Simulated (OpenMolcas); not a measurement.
# A workflow on CH2S (methanethial)

Wanted: a series of 13 runs (HF/ANO-RCC-MB, CASSCF(6,6)/ANO-RCC-VDZP, PC-NEVPT2(6,6)/ANO-RCC-VDZP, CASPT2(6,6)/ANO-RCC-VDZP, CASPT2[IPEA 0](6,6)/ANO-RCC-VDZP, MC-PDFT[trevPBE](6,6)/ANO-RCC-VDZP, RASPT2(6,6)/ANO-RCC-VDZP) of CH2S (methanethial). 

The results are computed with OpenMolcas 26.06.

1 further run of the same task is left out (it didn't finish).

### 1 The structure to begin with

CH2S has 4 atoms, charge 0, and is taken as a singlet. SMILES: `C=S`. The shape is that of a PBE0-D4/def2-TZVP optimisation.

Bond lengths: C1–S2 1.599 Å, C1–H3 1.090 Å, C1–H4 1.090 Å. Angles: S2–C1–H3 122.2°, S2–C1–H4 122.2°, H3–C1–H4 115.6°.

### 2 A single-point energy at HF/ANO-RCC-MB (DKH2) (run 1)

Contents of step1.inp:

```
&GATEWAY
 COORD
 4
 angstrom
 C       -0.096100      -0.033540      -0.040190
 S        1.308390       0.456540       0.547110
 H       -0.972060      -0.177290       0.593080
 H       -0.240220      -0.245710      -1.100000
 BASIS=ANO-RCC-MB
 GROUP=NoSym

&SEWARD

&SCF
 PRORBITALS=1 2

&LOCALISATION
 OCCUPIED
 FREEZE
 PIPEK-MEZEY

&LOCALISATION
 FILEORB=$Project.LocOrb
 VIRTUAL
 PIPEK-MEZEY
```

Command:

```
$ export MOLCAS_MEM=1860
$ pymolcas step1.inp > step1.log
```

The log of the run (excerpt; [...] marks lines left out):

```text
--- Start Module: gateway ---
[...]
--- Stop Module: gateway /rc=_RC_ALL_IS_WELL_ ---
[...]
      Basis functions           16
[...]
       Convergence after   9 Iterations
[...]
::    Total SCF energy                               -437.5109254383
[...]
      Total spin, S                                     0.0000000000
[...]
      Total electronic charge=   24.000000
      Total            charge=   -0.000000
[...]
      Dipole Moment (debye):
      Origin of the operator (angstrom)=    0.8580    0.2994    0.3588
                   X= -1.6430E+00               Y= -5.7328E-01               Z= -6.8701E-01           Total=  1.8708E+00
      Quadrupole Moment (debye*angstrom):
[...]
--- Start Module: localisation ---
[...]
--- Stop Module: localisation /rc=_RC_ALL_IS_WELL_ ---
--- Start Module: localisation ---
[...]
--- Stop Module: localisation /rc=_RC_ALL_IS_WELL_ ---
[...]
```

It took 1.8 s on 1 thread of Arm Neoverse V2, shared host; peak memory 0.37 GiB.

### 3 The vertical excitations at CASSCF(6,6)/ANO-RCC-VDZP (DKH2, 4 states averaged) (run 2)

Contents of step2.inp:

```
&gateway
  coord
  4
  angstrom
  C       -0.096100      -0.033540      -0.040190
  S        1.308390       0.456540       0.547110
  H       -0.972060      -0.177290       0.593080
  H       -0.240220      -0.245710      -1.100000
  basis=ANO-RCC-MB
  group=NoSym

&seward

&rasscf
  fileorb=$CurrDir/step1.LocOrb
  alter=2
  1 8 11
  1 13 16
  spin=1
  nactel=6 0 0
  inactive=9
  ras2=6
  ciroot=4 4 1
  orblisting=Nothing
>>> COPY $Project.RunFile RUNFIL1
>>> COPY $Project.RasOrb INPORB

&gateway
  coord
  4
  angstrom
  C       -0.096100      -0.033540      -0.040190
  S        1.308390       0.456540       0.547110
  H       -0.972060      -0.177290       0.593080
  H       -0.240220      -0.245710      -1.100000
  basis=ANO-RCC-VDZP
  group=NoSym

&seward
>>> COPY $Project.RunFile RUNFIL2

&expbas

&rasscf
  fileorb=$Project.ExpOrb
  spin=1
  nactel=6 0 0
  inactive=9
  ras2=6
  ciroot=4 4 1
  orblisting=Few
  orbappear=Compact
```

Command:

```
$ export MOLCAS_MEM=1860
$ pymolcas step2.inp > step2.log
```

The log of the run (excerpt; [...] marks lines left out):

```text
--- Start Module: gateway ---
[...]
      Basis functions           16
[...]
      Number of active orbitals                  6
[...]
      Spin quantum number                      0.0
[...]
      Active orbitals                            6
[...]
      Number of CSFs                           175
[...]
      Number of root(s) required                 4
[...]
      Convergence after 91 iterations
[...]
      Natural orbitals and occupation numbers for root  1
      sym 1:   1.975464   1.886541   1.997277   0.001608   0.023717   0.115392
      Natural orbitals and occupation numbers for root  2
      sym 1:   1.982161   1.994016   0.999754   0.000591   0.018066   1.005412
      Natural orbitals and occupation numbers for root  3
      sym 1:   0.994591   1.993490   1.997779   0.001036   0.007310   1.005794
[...]
::    RASSCF root number  1 Total energy:   -437.57159051
::    RASSCF root number  2 Total energy:   -437.47736093
[...]
      Basis functions           42
[...]
      Convergence after 15 iterations
[...]
::    RASSCF root number  1 Total energy:   -437.71229156
::    RASSCF root number  2 Total energy:   -437.61022700
::    RASSCF root number  3 Total energy:   -437.42753897
::    RASSCF root number  4 Total energy:   -437.40368425
[...]
```

It took 9.9 s on 1 thread of Arm Neoverse V2, shared host; peak memory 0.38 GiB.

The roots found:

| excited state | energy (eV) |
| --- | --- |
| 1 | 2.777 |
| 2 | 7.749 |
| 3 | 8.398 |

Runs 3 to 4 aren't shown in full; the table further down has their settings and results.

### 4 An energy scan at CASPT2[IPEA 0](6,6)/ANO-RCC-VDZP (DKH2, ipea shift 0 Eh, pt2 variant SS) (run 5)

Contents of step5.inp:

```
* CH2S CASPT2
>>> COPY $CurrDir/step2.RasOrb $Project.RasOrb
>>> ForEach K in (1, 2, 3, 4, 5, 6, 7, 8)

&GATEWAY
  Coord = $CurrDir/point$K.xyz
  Basis = ANO-RCC-VDZP
  Group = NoSym

&SEWARD

&RASSCF
  FileOrb = $Project.RasOrb
  Spin = 1
  Nactel = 6 0 0
  Inactive = 9
  Ras2 = 6
  OrbListing = Nothing
  OrbAppear = Compact

&CASPT2
  IPEA = 0
  Imaginary = 0.2
>>> EndDo
```

Command:

```
$ export MOLCAS_MEM=1860
$ pymolcas step5.inp > step5.log
```

The log of the run:

```text
--- Start Module: gateway ---

                                              &GATEWAY

                       available to each process: 1.9 GB of memory, 1 thread

++    Symmetry information:
      ---------------------

                    Character Table for C1

                             E
                    a        1  x, y, xy, Rz, z, xz, Ry, yz, Rx, I
--

++    Basis set information:
      ----------------------

      Basis set label: C.ANO-RCC...3S2P1D.

      Electronic valence basis set:
      ------------------
      Associated Effective Charge   6.000000 au
      Associated Actual Charge      6.000000 au
      Nuclear Model: Point charge

      Shell  nPrim  nBasis  Cartesian Spherical Contaminant
         s      14       3        X
         p       9       2        X
         d       4       1                 X

      Basis set label: S.ANO-RCC...4S3P1D.

      Electronic valence basis set:
      ------------------
      Associated Effective Charge  16.000000 au
      Associated Actual Charge     16.000000 au
      Nuclear Model: Point charge

      Shell  nPrim  nBasis  Cartesian Spherical Contaminant
         s      17       4        X
         p      12       3        X
         d       5       1                 X

      Basis set label: H.ANO-RCC...2S1P.

      Electronic valence basis set:
      ------------------
      Associated Effective Charge   1.000000 au
      Associated Actual Charge      1.000000 au
      Nuclear Model: Point charge

      Shell  nPrim  nBasis  Cartesian Spherical Contaminant
         s       8       2        X
         p       4       1        X
--

++    Molecular structure info:
      -------------------------

                    ************************************************
                    **** Cartesian Coordinates / bohr, angstrom ****
                    ************************************************

     Center  Label                x              y              z                     x              y              z
        1      C1              -0.181705      -0.063531      -0.076693             -0.096154      -0.033619      -0.040584
        2      S2               2.472397       0.862586       1.033144              1.308336       0.456461       0.546716
        3      H3              -1.837029      -0.335179       1.120014             -0.972114      -0.177369       0.592686
        4      H4              -0.453950      -0.464325      -2.078699             -0.240220      -0.245710      -1.100000

                    ***************************************
                    *    InterNuclear Distances / bohr    *
                    ***************************************

               1 C1            2 S2            3 H3            4 H4
    1 C1       0.000000
    2 S2       3.022198        0.000000
    3 H3       2.060582        4.473627        0.000000
    4 H4       2.059801        4.473003        3.487313        0.000000

                    *******************************************
                    *    InterNuclear Distances / angstrom    *
                    *******************************************

               1 C1            2 S2            3 H3            4 H4
    1 C1       0.000000
    2 S2       1.599279        0.000000
    3 H3       1.090413        2.367342        0.000000
    4 H4       1.090000        2.367011        1.845407        0.000000

                    **************************************
                    *    Valence Bond Angles / degree    *
                    **************************************
                          Atom centers                 Phi
                      3 H3       1 C1       4 H4       115.64
--

            Nuclear Potential Energy             45.02994125 au

--- Stop Module: gateway /rc=_RC_ALL_IS_WELL_ ---

--- Start Module: seward ---

                                              &SEWARD

                       available to each process: 1.9 GB of memory, 1 thread

               SEWARD will generate:
                  Multipole Moment integrals up to order  2
                  Kinetic Energy integrals
                  Nuclear Attraction integrals (point charge)
                  One-Electron Hamiltonian integrals
                  Velocity integrals
                  Relativistic Douglas-Kroll-Hess integrals:
                    - Parametrization         : EXP
                    - DKH order of Hamiltonian: 2
                    - DKH order of Properties : 0
                         - multipole moment operators
                         - electric potential operators
                         - contact operators
                  Orbital angular momentum around (  1.6213   0.5656   0.6773 )
                  Velocity quadrupole around (  1.6213   0.5656   0.6773 )
                  Atomic mean-field integrals
                  Two-Electron Repulsion integrals

                   Integrals are discarded if absolute value <: 1.00E-14
                   Integral cutoff threshold is set to       <: 1.00E-16

            Nuclear Potential Energy             45.02994125 au

      Basis set specifications :
      Symmetry species         a
      Basis functions           42

--- Stop Module: seward /rc=_RC_ALL_IS_WELL_ ---
--- Module seward spent 1 second ---

--- Start Module: rasscf ---

                                              &RASSCF

                       available to each process: 1.9 GB of memory, 1 thread

      Header of the ONEINT file:
      --------------------------

      OrdInt status: non-squared

[... 88 lines left out ...]
      Convergence after 14 iterations
[... 12 lines left out ...]
      conf/sym  111111     Coeff  Weight
[... 18 lines left out ...]
      RASSCF energy for state  1                   -437.72050786
[... 42 lines left out ...]
      Dipole Moment (debye):
[... 118 lines left out ...]
 Compute H0 matrices for state    1
[... 33 lines left out ...]
      Reference weight:           0.92209
[... 268 lines left out ...]
      Convergence after 14 iterations
[... 12 lines left out ...]
      conf/sym  111111     Coeff  Weight
[... 18 lines left out ...]
      RASSCF energy for state  1                   -437.71292150
[... 42 lines left out ...]
      Dipole Moment (debye):
[... 118 lines left out ...]
 Compute H0 matrices for state    1
[... 33 lines left out ...]
      Reference weight:           0.92041
[... 268 lines left out ...]
      Convergence after 15 iterations
[... 12 lines left out ...]
      conf/sym  111111     Coeff  Weight
[... 18 lines left out ...]
      RASSCF energy for state  1                   -437.68774484
[... 42 lines left out ...]
      Dipole Moment (debye):
[... 118 lines left out ...]
 Compute H0 matrices for state    1
[... 34 lines left out ...]
      Reference weight:           0.91740
[... 268 lines left out ...]
      Convergence after 29 iterations
[... 12 lines left out ...]
      conf/sym  111111     Coeff  Weight
[... 19 lines left out ...]
      RASSCF energy for state  1                   -437.66784033
[... 42 lines left out ...]
      Dipole Moment (debye):
[... 118 lines left out ...]
 Compute H0 matrices for state    1
[... 35 lines left out ...]
      Reference weight:           0.91730
[... 262 lines left out ...]
      Convergence after 12 iterations
[... 12 lines left out ...]
      conf/sym  111111     Coeff  Weight
[... 19 lines left out ...]
      RASSCF energy for state  1                   -437.62922402
[... 42 lines left out ...]
      Dipole Moment (debye):
[... 118 lines left out ...]
 Compute H0 matrices for state    1
[... 35 lines left out ...]
      Reference weight:           0.91453
[... 262 lines left out ...]
      Convergence after 12 iterations
[... 12 lines left out ...]
      conf/sym  111111     Coeff  Weight
[... 17 lines left out ...]
      RASSCF energy for state  1                   -437.59726288
[... 42 lines left out ...]
      Dipole Moment (debye):
[... 118 lines left out ...]
 Compute H0 matrices for state    1
[... 35 lines left out ...]
      Reference weight:           0.91074
[... 262 lines left out ...]
      Convergence after 13 iterations
[... 12 lines left out ...]
      conf/sym  111111     Coeff  Weight
[... 17 lines left out ...]
      RASSCF energy for state  1                   -437.57629169
[... 42 lines left out ...]
      Dipole Moment (debye):
[... 118 lines left out ...]
 Compute H0 matrices for state    1
[... 35 lines left out ...]
      Reference weight:           0.90721
[... 262 lines left out ...]
      Convergence after 15 iterations
[... 12 lines left out ...]
      conf/sym  111111     Coeff  Weight
[... 17 lines left out ...]
      RASSCF energy for state  1                   -437.56766318
[... 42 lines left out ...]
      Dipole Moment (debye):
[... 22 lines left out ...]
                   C1       S2       H3       H4
      Nuclear      6.0000  16.0000   1.0000   1.0000
      Electronic  -6.1746 -15.9531  -0.8678  -1.0046

      Total       -0.1746   0.0469   0.1322  -0.0046
--

      Natural Bond Order analysis for root number:  1

++    Natural Bond Order analysis
      ---------------------------
      Based on LoProp computed density
      -------------------------------------------------------------------------------------
      Atom A       Atom B       Bond Order
      -------------------------------------------------------------------------------------
      NBO located      0.997 non-bonded electrons on atom C1
      NBO located      0.998 non-bonded electrons on atom S2
      NBO located      1.000 non-bonded electrons on atom S2
      NBO located      0.999 non-bonded electrons on atom S2
      NBO located      1.000 non-bonded electrons on atom S2
      NBO located      1.000 non-bonded electrons on atom S2
      The remaining    6.860 electrons are to be considered as diffuse
--

--

      Average orbitals are written to the RASORB file
      Natural orbitals for root   1 are written to the RASORB.1 file
      Spin density orbitals for root   1 are written to the SPDORB.1 file

--- Stop Module: rasscf /rc=_RC_ALL_IS_WELL_ ---
--- Module rasscf spent 1 second ---

--- Start Module: caspt2 ---

                                              &CASPT2

                       available to each process: 1.9 GB of memory, 1 thread

++    Wave function specifications:
      -----------------------------

      Number of closed shell electrons           6
      Number of electrons in active shells       6
      Max number of holes in RAS1 space          0
      Max number of electrons in RAS3 space      0
      Number of inactive orbitals                3
      Number of active orbitals                  6
      Number of secondary orbitals              27
      Spin quantum number                      0.0
      State symmetry                             1
      Number of CSFs                           175
      Number of CASSCF root(s) available         1
      CASPT2 state passed to geometry opt.       1
      A file JOBMIX will be created
      This is a CASSCF or RASSCF reference function
--

++    Orbital specifications:
      -----------------------

      Symmetry species                           1
                                                 a
      Frozen orbitals                            6
      Inactive orbitals                          3
      Active orbitals                            6
      Secondary orbitals                        27
      Deleted orbitals                           0
      Number of basis functions                 42
--

++    CASPT2 specifications:
      ----------------------

      Type of calculation                        SS-CASPT2
      Fock operator                              state-specific
      IPEA shift                                 0.00
      Real shift                                 0.00
      Imaginary shift                            0.20
      The input orbitals will be transformed to quasi-canonical
--

--------------------------------------------------------------------------------
 Estimated memory requirements:
  POLY3 :                   262414
  RHS:                      287692
  SIGMA :                   281752
  PRPCTL:                        0
 Available workspace:    232485899

++ CASPT2 computation for group   1

********************************************************************************
 Multi-State initialization phase begins for group   1
--------------------------------------------------------------------------------
********************************************************************************
 Compute H0 matrices for state    1
--------------------------------------------------------------------------------
--------------------------------------------------------------------------------
 H0 matrices have been computed.

********************************************************************************
  CASPT2 EQUATION SOLUTION
--------------------------------------------------------------------------------

  Total nr of CASPT2 parameters:
   Before reduction:       43587
   After  reduction:       43146

 Variance of |WF0>:       0.4966182448

 The contributions to the second order correlation energy in atomic units.
-----------------------------------------------------------------------------------------------------------------------------
  IT.      VJTU        VJTI        ATVX        AIVX        VJAI        BVAT        BJAT        BJAI        TOTAL       RNORM
-----------------------------------------------------------------------------------------------------------------------------
   1    -0.011024   -0.002628   -0.014797   -0.039898   -0.016042   -0.028809   -0.050698   -0.039976   -0.203872    0.022145
   2    -0.011719   -0.002817   -0.015212   -0.041036   -0.016370   -0.029185   -0.051145   -0.040304   -0.207787    0.004111
   3    -0.011738   -0.002825   -0.015236   -0.041084   -0.016380   -0.029201   -0.051139   -0.040285   -0.207887    0.000995
   4    -0.011739   -0.002828   -0.015219   -0.041049   -0.016366   -0.029183   -0.051115   -0.040270   -0.207768    0.000193
   5    -0.011739   -0.002828   -0.015218   -0.041047   -0.016365   -0.029183   -0.051115   -0.040270   -0.207766    0.000046
   6    -0.011739   -0.002828   -0.015218   -0.041048   -0.016366   -0.029184   -0.051116   -0.040271   -0.207770    0.000010
   7    -0.011739   -0.002828   -0.015218   -0.041048   -0.016366   -0.029184   -0.051116   -0.040271   -0.207770    0.000002
-----------------------------------------------------------------------------------------------------------------------------

  FINAL CASPT2 RESULT:

      Reference energy:        -437.5676631798
      E2 (Non-variational):      -0.2077700180
      Shift correction:          -0.0025576253
      E2 (Variational):          -0.2103276433
      Total energy:            -437.7779908231
      Residual norm:              0.0000005025
      Reference weight:           0.90607

      Contributions to the CASPT2 correlation energy
      Active & Virtual Only:         -0.0444018863
      One Inactive Excited:          -0.1039029863
      Two Inactive Excited:          -0.0594651454

++ Denominators, etc.
--------------------------------------------------------------------------------------------------------------
 Report on small energy denominators, large coefficients, and large energy contributions.
CASE  SYMM ACTIVE-MIX  NON-ACTIVE INDICES          DENOMINATOR     RHS VALUE       COEFFICIENT     CONTRIBUTION
VJTU     1  Mu1.0001  In1.009                       0.15265590      0.00312794     -0.01481165     -0.00004633
VJTU     1  Mu1.0002  In1.009                       0.23006343     -0.00622667      0.02673663     -0.00016648
VJTU     1  Mu1.0008  In1.009                       0.67177305     -0.02643687      0.03678568     -0.00097250
[... 14 lines of this table left out ...]
BJAIP    1  Se1.024 In1.009 Se1.024 In1.009         2.03736811      0.06350592     -0.03115613     -0.00197860
--

   (Skipping property calculation,
    use PROP keyword to activate)
--

  Total CASPT2 energies:
::    CASPT2 Root  1     Total energy:   -437.77799082

  A NEW JOBIPH FILE NAMED 'JOBMIX' IS PREPARED.
********************************************************************************
--- Stop Module: caspt2 /rc=_RC_ALL_IS_WELL_ ---

>>> END FOREACH

.##################.
.# Happy landing! #.
.##################.

    Timing: Wall=24.38 User=20.67 System=3.64
```

Run time: 25 s. Hardware: 1 thread of Arm Neoverse V2, shared host; peak memory 0.38 GiB.

The scan, from its lowest point:

| H4–C1 (Å) | energy (kJ/mol) |
| --- | --- |
| 1.090 | 0.0 |
| 1.199 | 15.8 |
| 1.363 | 75.4 |
| 1.581 | 157.4 |
| 1.854 | 255.2 |
| 2.181 | 331.6 |
| 2.617 | 378.4 |
| 3.271 | 397.9 |

Runs 6 to 12 aren't shown in full; the table further down has their settings and results.

(Continued in part 2 of 2.)
